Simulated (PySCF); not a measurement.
One of the candidates below gave these computed data.

All candidates are C5H5N.

| technique | computed result |
| --- | --- |
| NMR, other nuclei | isotropic shieldings of nuclei other than C and H, by class: -118 (1 N) ppm [GIAO PBE0/pcSseg-1] |
| Rotational structure | rotational constants A, B, C: 9.907, 1.983, 1.652 GHz [PBE0-D3(BJ)/def2-SVP] |
| 1H NMR | chemical shifts (computed TMS as zero) by class: 11.02 (1 H), 8.85 (1 H), 6.77 (1 H), 6.20 (1 H), 3.64 (1 H) ppm [GIAO PBE0/pcSseg-1] |
| Polarisability | 73.2 au [CAM-B3LYP/def2-SVPD] |
| Triplet | lowest triplet excitation (Tamm–Dancoff): 2.84 eV [TDA CAM-B3LYP/def2-SVPD] |
| 13C NMR | chemical shifts (computed TMS as zero) by class: 174.0 (1 C), 154.8 (1 C), 126.0 (1 C), 98.1 (1 C), 81.8 (1 C) ppm [GIAO PBE0/pcSseg-1] |
| Dipole | 1.97 D [CAM-B3LYP/def2-SVPD] |
| UV, strongest line | among the 10 lowest singlet transitions: S2 at 4.99 eV (249 nm, f = 0.439) [TDDFT CAM-B3LYP/def2-SVPD] |
| UV, first state | lowest singlet excitation: 4.45 eV (279 nm, f = 0.001) [TDDFT CAM-B3LYP/def2-SVPD] |
| Couplings | largest of the computed one-bond spin–spin couplings (means over like bonds): 13C–1H +276.8, 13C–13C +200.6, 13C–1H +174.8, 13C–1H +172.1, 13C–1H +165.4, 13C–13C +97.8, 13C–13C +77.5, 13C–13C +65.0 Hz [B3LYP/pcJ-1, spin–dipole term left out] |

Gas-phase values; electronic properties from PySCF, density fitting. Levels stand in brackets. The structure is a single PBE0-D3(BJ)/def2-SVP conformer in the gas phase; no vibrational or solvent corrections. Each NMR value is the plain mean over a class of atoms that symmetry, rotation or inversion makes alike.

Question: Which candidate is it?
A. `[H]/N=C/C=C\C#C`
B. `CC#C[C@@H]1C=N1`
C. `N#C[C@]12C[C@H]1C2`

Answer: A. It is `[H]/N=C/C=C\C#C`. Numbering: `[H]/[N:6]=[CH:5]/[CH:4]=[CH:3]\[C:2]#[CH:1]`. Its formula, C5H5N, gives 4 degrees of unsaturation: 0 rings and 4 π bonds in the structure found. 5 carbons fall into 5 classes; from least to most shielded: imine carbon [C5] (174.0 ppm), alkene CH carbon [C4] (154.8 ppm), alkene CH carbon [C3] (126.0 ppm), terminal alkyne carbon [C1] (98.1 ppm), alkyne carbon [C2] (81.8 ppm). Hydrogen classes from least to most shielded: 1 H on an imine nitrogen, N6 (11.02 ppm), 1 H on an imine carbon, C5 (8.85 ppm), 1 H on an alkene CH carbon, C4 (6.77 ppm), 1 H on an alkene CH carbon, C3 (6.20 ppm), 1 H on a terminal alkyne carbon, C1 (3.64 ppm). The other shieldings belong to: -118 ppm, imine nitrogen [N6]. The couplings run between: +276.8 Hz, terminal alkyne carbon [C1] and its hydrogen; +200.6 Hz, terminal alkyne carbon [C1] and alkyne carbon [C2]; +174.8 Hz, alkene CH carbon [C3] and its hydrogen; +172.1 Hz, alkene CH carbon [C4] and its hydrogen; +165.4 Hz, imine carbon [C5] and its hydrogen; +97.8 Hz, alkyne carbon [C2] and alkene CH carbon [C3]; +77.5 Hz, alkene CH carbon [C3] and alkene CH carbon [C4]; +65.0 Hz, alkene CH carbon [C4] and imine carbon [C5]. S1 is mainly HOMO−1→LUMO (weight 0.92); the largest Löwdin shares of the orbital it empties are 0.47 on the imine nitrogen, 0.12 on the imine carbon, 0.10 on the terminal alkyne carbon and 0.10 on the alkyne carbon, of the orbital it fills 0.21 on an alkene CH carbon, 0.19 on the imine nitrogen, 0.18 on an alkene CH carbon and 0.13 on the imine carbon. The optimised geometry has point group Cs and is an asymmetric top.

The others, at the same levels:
- `N#C[C@]12C[C@H]1C2` fails: its computed lowest singlet excitation is 6.49 eV (191 nm, f = 0.001) (against 4.45 eV), lowest triplet excitation (Tamm–Dancoff) is 5.39 eV (against 2.84 eV) and strongest line among the 10 lowest singlet transitions is S8 at 8.44 eV (147 nm, f = 0.279) (against S2 at 4.99 eV).
- `CC#C[C@@H]1C=N1` fails: its computed 13C shifts are 171.3 (1 C), 87.1 (1 C), 78.0 (1 C), 16.0 (1 C), 4.6 (1 C) ppm, 1H shifts are 9.88 (1 H), 2.08 (1 H), 1.84 (3 H) ppm and rotational constant A is 17.959 GHz (against 9.907 GHz).

Each candidate is one conformer, not necessarily the lowest. Dipoles, sizes and rotational constants follow the conformer. The torsions of the flexible species, by atom-mapped SMILES:
- `[H]/[N:6]=[CH:5]/[CH:4]=[CH:3]\[C:2]#[CH:1]`: C3–C4–C5–N6 180°

Wall time of the runs with 11 atoms in the input: PBE0/pcSseg-1 NMR shielding (2 runs), 8.5 to 9.1 s each; PBE0-D3(BJ)/def2-SVP geometry optimisation (2 runs), 18 to 21 s each; B3LYP/pcJ-1 indirect spin-spin coupling, 22 s; TDDFT CAM-B3LYP/def2-SVPD (2 runs), 34 to 74 s each. They ran on one thread (processor not recorded). The times give a sense of scale, and aren't a controlled comparison.
